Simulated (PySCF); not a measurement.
Ranking problems on computed properties.

Each SMILES stands for a single optimised conformer of the isolated species, non-relativistic unless stated; the electronic structure was computed with PySCF and density fitting.

Dipoles, sizes and rotational constants follow the conformer. The torsions of the flexible species, by atom-mapped SMILES:
- `[CH3:1][c:2]1[cH:3][cH:4][c:5]([NH2:6])[cH:7][cH:8]1`: H–N6–C5–C4 25°, H–N6–C5–C4 157°
- `[CH3:1][O:2][SiH2:3][O:4][CH2:5][O:6][SiH3:7]`: C1–O2–Si3–O4 158°, O2–Si3–O4–C5 79°, Si3–O4–C5–O6 141°, O4–C5–O6–Si7 -27°
- `[NH2:1][CH2:2][c:3]1[cH:4][cH:5][cH:6][cH:7][cH:8]1`: N1–C2–C3–C4 -88°, H–N1–C2–C3 58°, H–N1–C2–C3 -57°
- `[F:1][GeH2:2][PH2:3]`: H–P3–Ge2–F1 -179°, H–P3–Ge2–F1 -86°

The conformers of `N#C[C@@H]1CC=CCC1` aren't listed.

Problem. Rank by smallest rotational constant, highest first (PBE0-D3(BJ)/def2-TZVP).
A. `CC1=CC=CC(C)=N1` (C7H9N)
B. `Cc1ccc(N)cc1` (C7H9N)
C. `N=[N+]=O` ([HN2O]+)
D. `C#CS(F)(F)(F)(F)F` (C2HF5S)
E. `P=S` (HPS)

Solution. C (11.977 GHz), E (8.200 GHz), D (1.734 GHz), A (1.267 GHz), B (1.169 GHz).

Problem. Rank by HOMO energy, highest first (wB97X-D/def2-SVPD at PBE0-D3(BJ)/def2-SVP geometries).
A. `CO[SiH2]OCO[SiH3]`
B. `NCc1ccccc1`
C. `[OH2]->[Cu+]<-[OH2]`
D. `N#C[C@@H]1CC=CCC1`

Solution. B (-8.66 eV), D (-9.32 eV), A (-9.86 eV), C (-14.30 eV).

Problem. By how much do the two ends of that ranking differ?

Solution. By 5.64 eV, between `NCc1ccccc1` and `[OH2]->[Cu+]<-[OH2]`.

Problem. Rank by electronic spatial extent ⟨r²⟩ about the centre of nuclear charge, lowest first (wB97X-D/def2-SVPD at PBE0-D3(BJ)/def2-SVP geometries).
A. `[OH2]->[Cu+]<-[OH2]`
B. `NCc1ccccc1`
C. `[F][GeH2][PH2]`
D. `CO[SiH2]OCO[SiH3]`

Solution. A (332 bohr²), C (466 bohr²), B (1012 bohr²), D (1790 bohr²).

Problem. By how much do the two ends of that ranking differ?

Solution. By 1458 bohr², between `CO[SiH2]OCO[SiH3]` and `[OH2]->[Cu+]<-[OH2]`.

Problem. Rank by static isotropic polarisability, highest first (wB97X-D/def2-SVPD at PBE0-D3(BJ)/def2-SVP geometries).
A. `N#C[C@@H]1CC=CCC1`
B. `NCC1=CC=CC=C1`
C. `[OH2]->[Cu+]<-[OH2]`
D. `[F][GeH2][PH2]`

Solution. B (89.4 au), A (82.3 au), D (59.1 au), C (25.5 au).

Problem. By how much do the two ends of that ranking differ?

Solution. By 63.9 au, between `NCc1ccccc1` and `[OH2]->[Cu+]<-[OH2]`.

Problem. Rank by lowest singlet excitation, lowest first (TDDFT wB97X-D/def2-SVPD at PBE0-D3(BJ)/def2-SVP geometries).
A. `NCc1ccccc1`
B. `N#C[C@@H]1CC=CCC1`
C. `[F][GeH2][PH2]`
D. `CO[SiH2]OCO[SiH3]`
E. `[OH2]->[Cu+]<-[OH2]`

Solution. E (4.91 eV), A (5.39 eV), C (6.55 eV), B (6.93 eV), D (7.41 eV).

Problem. Rank by HOMO–LUMO gap, lowest first (wB97X-D/def2-SVPD at PBE0-D3(BJ)/def2-SVP geometries).
A. `[OH2]->[Cu+]<-[OH2]`
B. `[F][GeH2][PH2]`
C. `c1cccc(CN)c1`
D. `O(CO[SiH3])[SiH2]OC`

Solution. C (10.02 eV), A (10.40 eV), B (11.03 eV), D (11.82 eV).

Problem. Give the two extremes of that set in kcal/mol.

Solution. `NCc1ccccc1`: 231 kcal/mol; `CO[SiH2]OCO[SiH3]`: 273 kcal/mol.

Wall-clock times: TDDFT wB97X-D/def2-SVPD (5 runs, 7 to 17 atoms), 18 s to 2.5 min each on one thread; PBE0-D3(BJ)/def2-TZVP geometry optimisation (5 runs, 3 to 17 atoms), 6.6 s to 11 min each on 1 to 2 threads. They ran on various AMD EPYC, Arm Neoverse and Intel Xeon processors (where recorded). The times give a sense of scale, and aren't a controlled comparison. Some hosts were shared, so the times are rough.
